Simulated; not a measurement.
The input, for the program:

```yaml
crystal:
  periodic: [false, false, false]
  atoms:
    - {symbol: Cl, position_ang: [0.000000, 0.243476, 1.644766]}
    - {symbol: O, position_ang: [0.000000, 0.878551, -1.605214]}
    - {symbol: Ge, position_ang: [0.000000, -0.312338, -0.449193]}
basis:
  gaussian: {orbitals: STO-3G}
magnetization: {spin_polarized: false, initial_magnetization: 1}
correlation: {method: sc_nevpt2, electrons: outside_noble_gas}
output: {forces: true}
```

```sh
$ dft run in.yaml --threads 1 --pin off --events-out ev --progress --plain --max-ram 2393MiB
```

(1) One thing in this input was set wrong on purpose, beside settings that are merely unusual. What is the gravest fault, and what does the program do?

Answers

(1) Method needs an active space. How the run ends: refused.
```
Error: this correlation method needs an active space: name one as the reference
```

Cost: the CCSD(T)/STO-3G run behind this (3 atoms in its input) lasted 0.03 s of wall time on one thread of Arm Neoverse V1. The host was shared, and the program was a development build.
